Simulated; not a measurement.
Reaction: CHN (methanidylidyneazanium, SMILES [C-]#[NH+]) → CN (SMILES [C-]#[N+], doublet) + H (doublet) (the H-N bond breaks)
Each species at its own B3LYP-D3(BJ)/def2-TZVP minimum.

Total energies in hartree. Radicals and triplets start from unrestricted determinants; spin-orbit coupling is neglected. Correlated methods leave the cores frozen. No relativity. Where a partner has so few electrons that a lower coupled-cluster level is exact, that level stands in. The UHF reference of CN ([C-]#[N+], doublet) is spin-contaminated (<S^2> up to 0.37 over the pure value in the sets run).

```tsv
species	HF/cc-pVTZ	CCSD(T)/cc-pVTZ	HF/cc-pVQZ	CCSD(T)/cc-pVQZ	CCSDT(Q)/cc-pVQZ
1: CHN (methanidylidyneazanium, SMILES [C-]#[NH+])	-92.89264	-93.25116	-92.89921	-93.27754	-93.27877
2: CN (SMILES [C-]#[N+], doublet)	-92.23520	-92.56541	-92.24165	-92.58980	-92.59427
3: H (doublet)	-0.49981	-0.49981	-0.49995	-0.49995	-0.49995
```

Problem. Work out the bond dissociation energy (0 K, harmonic B3LYP-D3(BJ) zero-point energies) in kcal/mol: take Hartree-Fock from cc-pVQZ, extrapolate the CCSD(T) correlation energy as X^-3 (X = 3, 4), and add CCSDT(Q) - CCSD(T) in cc-pVQZ. The further terms named in the bracket sum to -0.01064 hartree. 1 hartree = 627.51 kcal/mol.

Solution. 
Species 1: correlation (64·(-0.37833) - 27·(-0.35852))/37 = -0.39279; step -0.00123; E1 = -92.89921 + (-0.39279) + (-0.00123) = -93.29323
Species 2: correlation (64·(-0.34815) - 27·(-0.33021))/37 = -0.36124; step -0.00447; E2 = -92.24165 + (-0.36124) + (-0.00447) = -92.60736
Species 3: correlation (64·(0.00000) - 27·(0.00000))/37 = 0.00000; step +0.00000; E3 = -0.49995 + (0.00000) + (+0.00000) = -0.49995
-1·E1 +1·E2 +1·E3 -0.01064 = 0.17528 hartree = 110.0 kcal/mol.
